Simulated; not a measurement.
# HNC, singlet: stretch scan

Starting geometry (PBE0/def2-TZVP stationary point for this spin, not checked as a minimum):

```xyz
3

N     0.0000    0.0000    0.0555
C     0.0000    0.0000   -1.1080
H     0.0000    0.0000    1.0525
```

From there H3 moves along the line of the two atoms named below, all else staying in place; atoms are numbered as listed. Energies are in kJ/mol, counted from the starting geometry at the same level. Kohn–Sham curves are unrestricted where that lies lower.

Basis 6-31G. Correlated methods freeze the noble-gas cores.

Unrestricted Kohn–Sham rows aren't spin-pure: their determinants' ⟨S²⟩ exceeds S(S+1) by up to 1.05, so they mix in states of higher spin.

Full CI is exact within this basis and frozen core; it isn't the basis-set limit.

| distance N1-H3 (Å) | B2PLYP |
| --- | --- |
| 0.807 | 136.4 |
| 0.893 | 33.0 |
| 0.997 | 0.0 |
| 1.071 | 11.6 |
| 1.188 | 60.6 |
| 1.382 | 172.4 |
| 1.582 | 285.8 |
| 1.886 | 410.4 |
| 2.214 | 452.0 |
| 2.737 | 467.8 |
| 3.374 | 470.0 |

Estimate the full CI curve in 6-31G from this one, knowing how B2PLYP differs from it in such a basis.

The computed full CI values, in kJ/mol from the starting point, and the difference of B2PLYP against them:
```tsv
distance N1-H3 (Å)	full CI	B2PLYP less full CI
0.807	142.7	-6.3
0.893	36.2	-3.2
0.997	0.0	0.0
1.071	9.5	2.1
1.188	55.3	5.3
1.382	160.9	11.5
1.582	264.6	21.2
1.886	366.9	43.5
2.214	404.3	47.7
2.737	414.9	52.9
3.374	416.4	53.6
```

B2PLYP at 3.374 Å lies 53.6 kJ/mol (13 %) above the reference in this basis.

In so small a basis the reference is far from its limit. A double hybrid takes much of its correlation from a semilocal functional, which needs less basis, so its difference from the reference holds the reference's basis and frozen-core error beside its own. The set has no polarisation functions, which weighs most on the reference.

Time and hardware: 243 timed runs behind this (inputs of 3 atoms) needed 0.12 s to 2.3 min of wall time each (median 0.69 s), on one thread of Arm Neoverse V1. Of these: PBE/6-31G (11 runs), 0.24 to 1.6 s each; PBE0/6-31G (15 runs), 0.24 to 1.4 s each; B2PLYP/6-31G (11 runs), 0.36 to 3 s each. Launch command: `dft run in.yaml --threads 1 --pin off --events-out ev --progress --plain --max-ram 2393MiB`. This isn't a like-for-like benchmark. The hosts were shared with other jobs. The program was a development build.
